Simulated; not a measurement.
```yaml
crystal:
  periodic: [false, false, false]
  atoms:
    - {symbol: C, position_ang: [0.974799, -0.973783, -2.568151]}
    - {symbol: C, position_ang: [0.417981, -0.518946, -1.608725]}
    - {symbol: C, position_ang: [-0.307237, 0.046419, -0.493133]}
    - {symbol: O, position_ang: [-1.396432, 0.543609, -0.584469]}
    - {symbol: O, position_ang: [0.391451, -0.059279, 0.637272]}
    - {symbol: C, position_ang: [-0.253973, 0.475435, 1.791670]}
    - {symbol: H, position_ang: [1.469021, -1.377809, -3.420816]}
    - {symbol: H, position_ang: [-1.197814, -0.039692, 1.974258]}
    - {symbol: H, position_ang: [-0.451540, 1.539915, 1.659844]}
    - {symbol: H, position_ang: [0.436941, 0.312928, 2.615150]}
basis:
  gaussian: {orbitals: def2-TZVPD}
hamiltonian: {xc: {name: PBE-QIDH}}
charge: 1
output: {forces: true}
```

```sh
$ dft run in.yaml --threads 4 --pin off --events-out ev --progress --plain --max-ram 10444MiB
```

Shortened log:

```
Error: YAML parse error: error: line 17 column 1: unknown field `charge`, expected one of crystal, accuracy, basis, kpoints, hamiltonian, magnetization, projection, total_charge, correlation, batch, efield, external_charges, scf, relax, neb, saddle, md, ramp, phonons, dielectric, real_time, elastic, magnetic_configurations, gw, evaluate, workflow, output, checkpoint, execution
15 |   gaussian: {orbitals: def2-TZVPD}
16 | hamiltonian: {xc: {name: PBE-QIDH}}
17 | charge: 1
18 | output: {forces: true}
```

Task: What is wrong with this run?

Result: The input holds a key that doesn't belong there. The program refused the input.
